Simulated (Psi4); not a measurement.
# BHLYP/def2-TZVP run of CH3BO (Borane carbonyl)

Aim: the vertical singlet–triplet gap of CH3BO (Borane carbonyl) at BHLYP/def2-TZVP, from 2 runs. 

Program for the calculation: Psi4 1.11.

1 further run of the same task is left out (set aside as unsound or not needed). Runs told in other sessions of the task aren't counted.

### Step 1. The molecule

The species is CH3BO (6 atoms), meant as a singlet with charge 0. As SMILES, `[BH3-]C#[O+]`. The shape is that of a PBE0-D4/def2-TZVP optimisation.

Bond lengths: B1–C2 1.512 Å, C2–O3 1.127 Å, B1–H4 1.209 Å, B1–H5 1.209 Å, B1–H6 1.209 Å. Angles: B1–C2–O3 179.9°, C2–B1–H4 104.6°, C2–B1–H5 104.5°, C2–B1–H6 104.5°, H4–B1–H5 113.9°, H4–B1–H6 113.9°, H5–B1–H6 113.9°.

### Step 2. The energy at BHLYP/def2-TZVP

ch3bo.xyz reads:

```xyz
6
CH3BO
B     -0.275160     0.419730    -0.199910
C      0.494180    -0.755680     0.359250
O      1.068320    -1.631140     0.776320
H     -1.437140     0.121710    -0.050320
H      0.069540     0.485120    -1.356800
H      0.080260     1.360240     0.471460
```

run.py reads:

```python
import psi4

psi4.set_memory(2200000000)
psi4.set_num_threads(1)
psi4.core.set_output_file('output.dat', False)

with open('ch3bo.xyz') as f:
    atoms = ''.join(f.readlines()[2:])
geom = psi4.geometry('0 1\n' + atoms + 'symmetry c1\nno_reorient\nno_com')

options = {'basis': 'def2-TZVP', 'reference': 'rks', 'puream': True, 'e_convergence': 1e-09, 'd_convergence': 1e-08, 'scf_type': 'pk', 'dft_radial_points': 99, 'dft_spherical_points': 590}
psi4.set_options(options)

e_tot = psi4.energy('bhhlyp')
print(f'bhhlyp energy: {e_tot:.10f} Eh')
```

Launch:

```sh
python run.py
```

output.dat:

```text
[...]
  Running in c1 symmetry.
[...]
  Nuclear repulsion =   56.830250486033535
[...]
  Multiplicity = 1
[...]
  Nalpha       = 11
  Nbeta        = 11
[...]
    Number of basis functions: 111
[...]
   @RKS iter   1:  -139.83037344960903   -6.61317e-01   4.20333e-03 ADIIS/DIIS
[...]
   @RKS iter  10:  -139.94285882848894   -4.51905e-12   5.04702e-09 DIIS
[...]
    Orbital Energies [Eh]
    ---------------------
    Doubly Occupied:
       1A    -19.823068     2A    -10.768190     3A     -7.038912
       4A     -1.348175     5A     -0.762921     6A     -0.667152
       7A     -0.592879     8A     -0.592869     9A     -0.469095
      10A     -0.398736    11A     -0.398735
[...]
  @RKS Final Energy:  -139.94285882848894
   => Energetics <=
    Nuclear Repulsion Energy =             56.8302504860335347
    One-Electron Energy =                -300.6965953819911874
    Two-Electron Energy =                 113.8237512059962739
    DFT Exchange-Correlation Energy =      -9.9002651385275762
    Empirical Dispersion Energy =           0.0000000000000000
    VV10 Nonlocal Energy =                  0.0000000000000000
    Total Energy =                       -139.9428588284889372
[...]
 Multipole Moments:
 ------------------------------------------------------------------------------------
     Multipole            Electronic (a.u.)      Nuclear  (a.u.)        Total (a.u.)
 ------------------------------------------------------------------------------------
 L = 1.  Multiply by 2.5417464519 to convert [e a0] to [Debye]
 Dipole X            :        -16.4229352           16.7212416            0.2983064
 Dipole Y            :         25.0880322          -25.5443351           -0.4563029
 Dipole Z            :        -11.9356687           12.1525453            0.2168765
 Magnitude           :                                                    0.5867150
[...]
```

The script printed:

```text
bhhlyp energy: -139.9428588285 Eh
```

Wall time 15 s (1 thread of AMD EPYC 7R43 (Zen 3), shared host); peak memory 0.82 GiB.

### Step 3. The triplet at the same level

ch3bo.inp reads:

```
memory 2200 MB

molecule {
  0 3
  B     -0.275160     0.419730    -0.199910
  C      0.494180    -0.755680     0.359250
  O      1.068320    -1.631140     0.776320
  H     -1.437140     0.121710    -0.050320
  H      0.069540     0.485120    -1.356800
  H      0.080260     1.360240     0.471460
  symmetry c1
  no_reorient
  no_com
}

set basis def2-TZVP
set reference uks
set puream true
set e_convergence 1e-09
set d_convergence 1e-08
set scf_type pk
set dft_radial_points 99
set dft_spherical_points 590
set maxiter 100

energy("bhhlyp")
```

Launch:

```sh
psi4 -n 1 ch3bo.inp ch3bo.out
```

ch3bo.out:

```text
[...]
  Running in c1 symmetry.
[...]
  Nuclear repulsion =   56.830250486033535
[...]
  Multiplicity = 3
[...]
  Nalpha       = 12
  Nbeta        = 10
[...]
    Number of basis functions: 111
[...]
   @UKS iter   1:  -139.58572771463687   -4.16671e-01   4.13510e-03 ADIIS/DIIS
[...]
   @UKS iter  44:  -139.69920895525067    1.64846e-12   8.17697e-09 DIIS
[...]
   @S^2 Observed:                2.025570725E+00
[...]
    Orbital Energies [Eh]
    ---------------------
    Alpha Occupied:
       1A    -19.726842     2A    -10.624788     3A     -7.111018
       4A     -1.263108     5A     -0.763763     6A     -0.616880
       7A     -0.556219     8A     -0.545618     9A     -0.510429
      10A     -0.482614    11A     -0.457430    12A     -0.156503
    Alpha Virtual:
      13A      0.030783    14A      0.051660    15A      0.086856
      16A      0.102645    17A      0.104373    18A      0.160324
      19A      0.174907    20A      0.180042    21A      0.265053
      22A      0.286473    23A      0.288938    24A      0.318517
      25A      0.365416    26A      0.447277    27A      0.449017
[...]
  @UKS Final Energy:  -139.69920895525067
   => Energetics <=
    Nuclear Repulsion Energy =             56.8302504860335347
    One-Electron Energy =                -301.3195577563257075
    Two-Electron Energy =                 114.7123163950080595
    DFT Exchange-Correlation Energy =      -9.9222180799665818
    Empirical Dispersion Energy =           0.0000000000000000
    VV10 Nonlocal Energy =                  0.0000000000000000
    Total Energy =                       -139.6992089552506684
  UHF NO Occupations:
  HONO-2 :   10  A 1.9945704
  HONO-1 :   11  A 1.0000000
[...]
 Multipole Moments:
 ------------------------------------------------------------------------------------
     Multipole            Electronic (a.u.)      Nuclear  (a.u.)        Total (a.u.)
 ------------------------------------------------------------------------------------
 L = 1.  Multiply by 2.5417464519 to convert [e a0] to [Debye]
 Dipole X            :        -17.0816903           16.7212416           -0.3604487
 Dipole Y            :         26.4406796          -25.5443351            0.8963445
 Dipole Z            :        -12.3250552           12.1525453           -0.1725099
 Magnitude           :                                                    0.9813850
[...]
```

Wall time 79 s (1 thread of AMD EPYC 7R43 (Zen 3), shared host); peak memory 0.82 GiB.

### Step 4. Results

Level: BHLYP/def2-TZVP.

| quantity | value |
| --- | --- |
| singlet: total energy | -139.94286 Eh |
| singlet: dipole moment | 1.49 D |
| singlet: HOMO energy | -10.85 eV |
| singlet: LUMO energy | -0.22 eV |
| singlet: HOMO–LUMO gap | 10.63 eV |
| triplet: total energy | -139.69921 Eh |
| triplet: dipole moment | 2.49 D |
| triplet: HOMO energy (highest over α and β) | -4.26 eV |
| triplet: ⟨S²⟩ | 2.026 |
| vertical energy of the triplet above the singlet | 6.630 eV |

In words: At this shape the triplet lies 6.63 eV (153 kcal/mol) above the singlet.
